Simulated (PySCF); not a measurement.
An unknown gives this computed stick spectrum. Method: TDDFT CAM-B3LYP/def2-SVPD, vertical, gas phase, core orbitals frozen in the response (PySCF). Geometries: GFN2-xTB, one conformer each.

```tsv
state	E (eV)	f
S1	7.28	0.063
S2	7.36	0.495
S3	7.53	0.0056
S4	7.86	0.0050
S5	7.93	0.0010
S6	8.22	0.0011
S7	8.39	0.022
S8	8.47	0.011
```

Triplets computed (Tamm–Dancoff): 4.48, 7.14, 7.43 eV.

**Question.** Which candidate is it? All have the formula C6H10.
A. `C1C[C@H]2C[C@@H]1C2`
B. `C=C1CCCC1`
C. `CC[C@]12C[C@H]1C2`
D. `C=CC1CCC1`

**Answer.** D. Its S1 lies at 7.28 eV; the nearest of the others has S1 at 6.87 eV. S1 is HOMO→LUMO+1 (49%), HOMO→LUMO+3 (36%), HOMO→LUMO+2 (8%). Löwdin shares by element: HOMO carbon 81% or more (atoms not listed hold the other 19%); LUMO carbon 62% or more, hydrogen 5% or more (atoms not listed hold the other 33%). At the same level the other candidates give, for their lowest levels:
- `C1C[C@H]2C[C@@H]1C2`: 8.47 eV (f 0.000); 8.51 eV (f 0.004); 8.69 eV (f 0.072); 8.97 eV (f 0.011); 9.04 eV (f 0.001); T1 8.29 eV; HOMO -9.95, LUMO 1.46 eV
- `CC[C@]12C[C@H]1C2`: 6.87 eV (f 0.024); 7.22 eV (f 0.043); 7.54 eV (f 0.000); 7.64 eV (f 0.046); 8.34 eV (f 0.080); T1 6.72 eV; HOMO -8.17, LUMO 1.46 eV
- `C=C1CCCC1`: 6.75 eV (f 0.287); 6.76 eV (f 0.010); 7.51 eV (f 0.008); 7.76 eV (f 0.000); 7.79 eV (f 0.001); T1 4.19 eV; HOMO -8.23, LUMO 1.37 eV

Shape of the structure used: `[CH2:1]=[CH:2][CH:3]1[CH2:4][CH2:5][CH2:6]1`: C1–C2–C3–C4 -127°.

Timing: 4 timed runs behind this (TDDFT CAM-B3LYP/def2-SVPD; inputs of 16 atoms) needed 30 to 48 s of wall time each, on one thread (processor not recorded).
